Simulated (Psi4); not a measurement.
# One shape, several levels: doublet C2H5NO+

Wanted: a comparison of 3 runs (UB3LYP/def2-SVP, UBHLYP/def2-SVP, UM06-2X/def2-SVP) of doublet C2H5NO+. 

The results are computed with Psi4 1.11.

### 1 Starting point

C2H5NO+: 9 atoms, total charge +1, spin state doublet. SMILES of the parent species: `C/C=N/O`. Geometry: relaxed at PBE0-D4/def2-TZVP. That shape belongs to the parent species and isn't relaxed for this state.

Bond lengths: C1–C2 1.484 Å, C2–N3 1.265 Å, N3–O4 1.386 Å, C1–H5 1.094 Å, C1–H6 1.090 Å, C1–H7 1.094 Å, C2–H8 1.092 Å, O4–H9 0.961 Å. Some angles: C1–C2–N3 120.1°, C2–N3–O4 111.8°, C1–C2–H8 119.8°, N3–C2–H8 120.1°, C2–C1–H5 110.7°, C2–C1–H6 110.4°, C2–C1–H7 110.7°, N3–O4–H9 102.9°, H5–C1–H6 109.0°, H5–C1–H7 107.0°.

### 2 A single-point energy at UB3LYP/def2-SVP (run 1)

File job.json:

```json
{
  "schema_name": "qcschema_input",
  "schema_version": 1,
  "molecule": {
    "schema_name": "qcschema_molecule",
    "schema_version": 2,
    "symbols": ["C", "C", "N", "O", "H", "H", "H", "H", "H"],
    "geometry": [-1.88836552, 1.11100778, 1.30043393, -0.30033417, -0.41481378, -0.43573305, 2.08225142, -0.23173711, -0.35507954, 3.23691188, -1.79474849, -2.10995481, -3.0607894, -0.11438512, 2.48291116, -0.70613396, 2.28227893, 2.51331685, -3.17319031, 2.32904965, 0.23275757, -1.19383448, -1.69718193, -1.78422272, 5.00346565, -1.46950773, -1.84441049],
    "molecular_charge": 1,
    "molecular_multiplicity": 2,
    "fix_symmetry": "c1",
    "fix_com": true,
    "fix_orientation": true
  },
  "driver": "energy",
  "model": {
    "method": "b3lyp",
    "basis": "def2-SVP"
  },
  "keywords": {
    "reference": "uks",
    "puream": true,
    "e_convergence": 1e-09,
    "d_convergence": 1e-08,
    "scf_type": "pk",
    "dft_radial_points": 99,
    "dft_spherical_points": 590,
    "maxiter": 100,
    "scf_properties": ["QUADRUPOLE", "MULLIKEN_CHARGES", "MAYER_INDICES"]
  }
}
```

Command:

```bash
$ psi4 --qcschema job.json -n 1 --memory 1600MB
```

stdout:

```text
[...]
  Running in c1 symmetry.
[...]
  Nuclear repulsion =  118.021263546459693
[...]
  Multiplicity = 2
[...]
  Nalpha       = 16
  Nbeta        = 15
[...]
    Number of basis functions: 81
[...]
   @UKS iter   1:  -208.45065120068935    1.22846e-02   6.99946e-03 ADIIS/DIIS
[...]
   @UKS iter  14:  -208.62207790902372   -1.22213e-12   6.84580e-09 DIIS
[...]
   @S^2 Observed:                7.529907487E-01
[...]
    Orbital Energies [Eh]
    ---------------------
    Alpha Occupied:
       1A    -19.518330     2A    -14.676138     3A    -10.526767
       4A    -10.417319     5A     -1.401142     6A     -1.173214
       7A     -0.972106     8A     -0.850122     9A     -0.820017
      10A     -0.751627    11A     -0.745997    12A     -0.667446
      13A     -0.656765    14A     -0.614065    15A     -0.571392
      16A     -0.561730
    Alpha Virtual:
      17A     -0.287948    18A     -0.176535    19A     -0.137158
      20A     -0.090286    21A     -0.077223    22A     -0.052784
      23A     -0.052567    24A      0.021022    25A      0.052836
[...]
  @UKS Final Energy:  -208.62207790902372
   => Energetics <=
    Nuclear Repulsion Energy =            118.0212635464596929
    One-Electron Energy =                -508.0582717359749267
    Two-Electron Energy =                 203.9015568772524318
    DFT Exchange-Correlation Energy =     -22.4866265967609245
    Empirical Dispersion Energy =           0.0000000000000000
    VV10 Nonlocal Energy =                  0.0000000000000000
    Total Energy =                       -208.6220779090237158
[...]
 Multipole Moments:
 ------------------------------------------------------------------------------------
     Multipole            Electronic (a.u.)      Nuclear  (a.u.)        Total (a.u.)
 ------------------------------------------------------------------------------------
 L = 1.  Multiply by 2.5417464519 to convert [e a0] to [Debye]
 Dipole X            :        -23.5177243           24.2083743            0.6906500
 Dipole Y            :         10.0216192          -10.4727299           -0.4511107
 Dipole Z            :         12.0524542          -12.5766376           -0.5241834
 Magnitude           :                                                    0.9773774
 L = 2.  Multiply by 1.3450342976 to convert [e a0^2] to [Debye ang]
 Quadrupole XX       :       -187.1664343          182.5040376           -4.6623967
 Quadrupole XY       :         72.0872716          -75.6722032           -3.5849316
[...]
  Mulliken Charges: (a.u.)
   Center  Symbol    Alpha    Beta     Spin     Total
       1     C     2.98532  2.98611 -0.00079  0.02858
       2     C     3.09305  2.84031  0.25275  0.06664
       3     N     3.57601  3.34434  0.23167  0.07965
       4     O     4.20610  3.74644  0.45966  0.04745
       5     H     0.45050  0.41014  0.04037  0.13936
       6     H     0.44696  0.44775 -0.00080  0.10529
       7     H     0.45050  0.41016  0.04034  0.13934
       8     H     0.42962  0.44109 -0.01147  0.12928
       9     H     0.36193  0.37366 -0.01173  0.26441
   Total alpha = 16.00000, Total beta = 15.00000, Total charge =  1.00000
[...]
```

The result, in JSON:

```text
{
 "driver": "energy",
 "model": {
  "method": "b3lyp",
  "basis": "def2-SVP"
 },
 "success": true,
 "return_result": -208.62207790902372,
 "properties": {
  "calcinfo_nbasis": 81,
  "calcinfo_nmo": 81,
  "calcinfo_nalpha": 16,
  "calcinfo_nbeta": 15,
  "calcinfo_natom": 9,
  "nuclear_repulsion_energy": 118.02126354645969,
  "return_energy": -208.62207790902372,
  "scf_one_electron_energy": -508.0582717359749,
  "scf_two_electron_energy": 203.90155687725243,
  "scf_xc_energy": -22.486626596760924,
  "scf_dipole_moment": [0.6906499986105032, -0.45111070201712344, -0.5241833828860827],
  "scf_total_energy": -208.62207790902372,
  "scf_iterations": 14
 }
}
```

Run time: 18 s. Hardware: 1 thread of AMD EPYC 9R45 (Zen 5), shared host; peak memory 0.79 GiB.

### 3 Energy and forces at UBHLYP/def2-SVP (run 2)

Changes to job.json since step 2:

```diff
@@ -10,9 +10,7 @@
     "molecular_multiplicity": 2,
-    "fix_symmetry": "c1",
-    "fix_com": true,
-    "fix_orientation": true
+    "fix_symmetry": "c1"
   },
-  "driver": "energy",
+  "driver": "gradient",
   "model": {
-    "method": "b3lyp",
+    "method": "bhhlyp",
     "basis": "def2-SVP"
@@ -28,3 +26,3 @@
     "maxiter": 100,
-    "scf_properties": ["QUADRUPOLE", "MULLIKEN_CHARGES", "MAYER_INDICES"]
+    "scf_properties": ["MAYER_INDICES", "WIBERG_LOWDIN_INDICES", "MULLIKEN_CHARGES"]
   }
```

Command:

```bash
$ psi4 --qcschema job.json -n 1 --memory 1600MB
```

stdout (excerpt; [...] marks lines left out):

```text
[...]
  Running in c1 symmetry.
[...]
  Nuclear repulsion =  118.021263546459693
[...]
  Multiplicity = 2
[...]
  Nalpha       = 16
  Nbeta        = 15
[...]
    Number of basis functions: 81
[...]
   @UKS iter   1:  -208.39703446046570   -1.71621e-01   5.18000e-03 ADIIS/DIIS
[...]
   @UKS iter  19:  -208.49136283971831   -1.02887e-11   7.99810e-09 DIIS
[...]
   @S^2 Observed:                7.567916441E-01
[...]
  @UKS Final Energy:  -208.49136283971831
   => Energetics <=
    Nuclear Repulsion Energy =            118.0212635464596929
    One-Electron Energy =                -507.8804628451601957
    Two-Electron Energy =                 195.7555240779178689
    DFT Exchange-Correlation Energy =     -14.3876876189356704
    Empirical Dispersion Energy =           0.0000000000000000
    VV10 Nonlocal Energy =                  0.0000000000000000
    Total Energy =                       -208.4913628397183061
[...]
 Multipole Moments:
[...]
  Mulliken Charges: (a.u.)
   Center  Symbol    Alpha    Beta     Spin     Total
       1     C     3.00284  3.02486 -0.02202 -0.02770
       2     C     3.07219  2.81230  0.25989  0.11551
       3     N     3.58838  3.35771  0.23066  0.05391
       4     O     4.23677  3.74060  0.49617  0.02262
       5     H     0.44338  0.41132  0.03206  0.14530
       6     H     0.44155  0.44157 -0.00002  0.11688
       7     H     0.44338  0.41134  0.03204  0.14528
       8     H     0.41917  0.43177 -0.01259  0.14906
       9     H     0.35233  0.36852 -0.01619  0.27914
   Total alpha = 16.00000, Total beta = 15.00000, Total charge =  1.00000
[...]
  -Total Gradient:
     Atom            X                  Y                   Z
    ------   -----------------  -----------------  -----------------
       1       -0.023484173291     0.001990924116     0.003336477208
       2        0.087105106169     0.001993113429    -0.002167186135
       3       -0.106604209950     0.029001033555     0.036791305137
       4        0.052205952350    -0.041469704508    -0.047634229041
       5        0.003544102679     0.005001060517     0.002035765867
       6       -0.000194994396    -0.000350788578    -0.000373377577
       7        0.003693835089     0.001796923834     0.004986262660
       8        0.000224696577     0.001749328274     0.001892421060
       9       -0.016491944157     0.000288293106     0.001132841136
[...]
```

Run time: 25 s. Hardware: 1 thread of AMD EPYC 9R45 (Zen 5), shared host; peak memory 0.8 GiB.

### 4 Energy and forces at UM06-2X/def2-SVP (run 3)

File run.py:

```python
import psi4

psi4.set_memory(1600000000)
psi4.set_num_threads(1)
psi4.core.set_output_file('output.dat', False)

m = psi4.geometry("""
1 2
C     -1.88836552     1.11100778     1.30043393
C     -0.30033417    -0.41481378    -0.43573305
N      2.08225142    -0.23173711    -0.35507954
O      3.23691188    -1.79474849    -2.10995481
H     -3.06078940    -0.11438512     2.48291116
H     -0.70613396     2.28227893     2.51331685
H     -3.17319031     2.32904965     0.23275757
H     -1.19383448    -1.69718193    -1.78422272
H      5.00346565    -1.46950773    -1.84441049
units bohr
symmetry c1
no_reorient
no_com
""")

options = {'basis': 'def2-SVP', 'reference': 'uks', 'puream': True, 'e_convergence': 1e-09, 'd_convergence': 1e-08, 'scf_type': 'pk', 'dft_radial_points': 99, 'dft_spherical_points': 590, 'maxiter': 100}
psi4.set_options(options)

E = psi4.gradient('m06-2x', molecule=m)
print('gradient / Eh bohr^-1')
print(E.np.round(6))
for k, v in sorted(psi4.core.scalar_variables().items()):
    print(f'{k:45s} {v:18.10f}')
```

Command:

```bash
$ python run.py
```

output.dat (excerpt; [...] marks lines left out):

```text
[...]
  Running in c1 symmetry.
[...]
  Nuclear repulsion =  118.021263546459693
[...]
  Multiplicity = 2
[...]
  Nalpha       = 16
  Nbeta        = 15
[...]
    Number of basis functions: 81
[...]
   @UKS iter   1:  -208.40940901816219   -8.51453e-02   5.43616e-03 DIIS/ADIIS
[...]
   @UKS iter  18:  -208.51128696888028   -5.43992e-11   8.47914e-09 DIIS
[...]
   @S^2 Observed:                7.566189361E-01
[...]
  @UKS Final Energy:  -208.51128696888028
   => Energetics <=
    Nuclear Repulsion Energy =            118.0212635464596929
    One-Electron Energy =                -507.8517410021577803
    Two-Electron Energy =                 194.6589531899853682
    DFT Exchange-Correlation Energy =     -13.3397627031675636
    Empirical Dispersion Energy =           0.0000000000000000
    VV10 Nonlocal Energy =                  0.0000000000000000
    Total Energy =                       -208.5112869688802846
[...]
 Multipole Moments:
 ------------------------------------------------------------------------------------
     Multipole            Electronic (a.u.)      Nuclear  (a.u.)        Total (a.u.)
 ------------------------------------------------------------------------------------
 L = 1.  Multiply by 2.5417464519 to convert [e a0] to [Debye]
 Dipole X            :        -23.4940171           24.2083743            0.7143572
 Dipole Y            :          9.9961676          -10.4727299           -0.4765623
 Dipole Z            :         12.0236216          -12.5766376           -0.5530160
 Magnitude           :                                                    1.0213934
[...]
  -Total Gradient:
     Atom            X                  Y                   Z
    ------   -----------------  -----------------  -----------------
       1       -0.026087525206     0.003098649442     0.004670766756
       2        0.096803296016     0.001588543792    -0.003087126099
       3       -0.117378555136     0.024817961403     0.032781801534
       4        0.059568335704    -0.036492350542    -0.042592777666
       5        0.006449341854     0.007394394142    -0.000375443616
       6       -0.002883157060    -0.002642063498    -0.002727809923
       7        0.006821906085    -0.000652143023     0.007034888062
       8        0.002160018703     0.004755222345     0.005060744368
       9       -0.025447172458    -0.001869341804    -0.000766502645
[...]
```

On the terminal:

```text
gradient / Eh bohr^-1
[[-0.026088  0.003099  0.004671]
 [ 0.096803  0.001589 -0.003087]
 [-0.117379  0.024818  0.032782]
 [ 0.059568 -0.036492 -0.042593]
 [ 0.006449  0.007394 -0.000375]
 [-0.002883 -0.002642 -0.002728]
 [ 0.006822 -0.000652  0.007035]
 [ 0.00216   0.004755  0.005061]
 [-0.025447 -0.001869 -0.000767]]
CURRENT ENERGY                                   -208.5112869689
CURRENT REFERENCE ENERGY                         -208.5112869689
DD SOLVATION ENERGY                                 0.0000000000
DFT FUNCTIONAL TOTAL ENERGY                      -208.5112869689
DFT TOTAL ENERGY                                 -208.5112869689
DFT VV10 ENERGY                                     0.0000000000
DFT XC ENERGY                                     -13.3397627032
GRID ELECTRONS ALPHA                               16.0000000561
GRID ELECTRONS BETA                                15.0000000523
GRID ELECTRONS TOTAL                               31.0000001084
NUCLEAR REPULSION ENERGY                          118.0212635465
ONE-ELECTRON ENERGY                              -507.8517410022
PCM POLARIZATION ENERGY                             0.0000000000
PE ENERGY                                           0.0000000000
SCF ITERATION ENERGY                             -208.5112869689
SCF ITERATIONS                                     18.0000000000
SCF TOTAL ENERGY                                 -208.5112869689
TWO-ELECTRON ENERGY                               194.6589531900
XC GRID RADIAL POINTS                              99.0000000000
XC GRID SPHERICAL POINTS                          590.0000000000
XC GRID TOTAL POINTS                           497199.0000000000
```

Wall time 58 s (1 thread of AMD EPYC 9R45 (Zen 5), shared host); peak memory 1.1 GiB.

### 5 The series

```csv
run,level,task,energy (Eh),HOMO energy (eV),LUMO energy (eV),⟨S²⟩,wall time
1,UB3LYP/def2-SVP,energy,-208.622078,-15.07,-12.46,0.753,18 s
2,UBHLYP/def2-SVP,gradient,-208.491363,-17.06,-10.99,0.757,25 s
3,UM06-2X/def2-SVP,gradient,-208.511287,-16.96,-11.23,0.757,58 s
```

### 6 Results

| quantity | value |
| --- | --- |
| run 3: total energy | -208.51129 Eh |
| run 3: HOMO energy (highest over α and β) | -16.96 eV |
| run 3: LUMO energy (lowest over α and β) | -11.23 eV |
| run 3: ⟨S²⟩ | 0.757 |
| run 3: largest force on an atom | 6.395 eV/Å |

**Reading.** Totals of different functionals can't be ranked against each other. All runs together took 1.7 min, the longest 58 s.
